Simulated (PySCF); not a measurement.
One molecule, one basis, several functionals.

C3H3F3.
SMILES: `F/C=C/C(F)F`

Torsions of this conformer, `[F:1]/[CH:2]=[CH:3]/[CH:4]([F:5])[F:6]`: C2–C3–C4–F5 -122°.

PySCF, pcSseg-2 basis, density fitting, gas phase, PBE0-D3(BJ)/def2-SVP geometry. One functional is left out:

```csv
functional,exact exchange (%),HOMO energy (eV),LUMO energy (eV),dipole moment (D)
B97-D,0,-6.87,-1.38,1.355
BLYP,0,-6.80,-1.39,1.371
BP86,0,-7.01,-1.56,1.353
LDA,0,-7.14,-1.76,1.402
OPBE,0,-6.86,-1.33,1.296
PBE,0,-6.92,-1.49,1.346
B97-2,21,-7.92,-0.51,1.418
PBE0,25,-8.19,-0.47,1.429
mPW1PW91,25,-8.21,-0.48,1.433
BHandHLYP,50,-9.33,0.60,1.530
```

Q: Predict the row of B3LYP (20 % exact exchange) by straight lines through the other rows, and check it.

A: 
```tsv
property	line	computed	computed − line	B97-2 (21 %), for comparison
HOMO energy (eV)	-7.91	-7.98	-0.07	-7.92
LUMO energy (eV)	-0.65	-0.74	-0.09	-0.51
dipole moment (D)	1.420	1.444	+0.024	1.418
```

Q: Which of these properties follows the share of exact exchange most closely, and which least?

A: Most closely the HOMO energy, least the dipole moment; the correlations over the tabulated rows are HOMO energy -0.994, LUMO energy 0.986, dipole moment 0.913. The HOMO energy moves by -0.485 eV for every 10 %. Functionals with the same share still differ in their other parts: at 0 % BLYP and LDA differ by 0.34 eV in it.

Cost: 11 timed runs behind this (inputs of 9 atoms) needed 35 to 49 s of wall time each (median 41 s), on one thread of Arm Neoverse V1. Of these: B3LYP/pcSseg-2 NMR shielding, 35 s; B97-2/pcSseg-2 NMR shielding, 39 s; BP86/pcSseg-2 NMR shielding, 46 s; BLYP/pcSseg-2 NMR shielding, 49 s. The times give a sense of scale, and aren't a controlled comparison. The hosts were shared, so the times are rough.
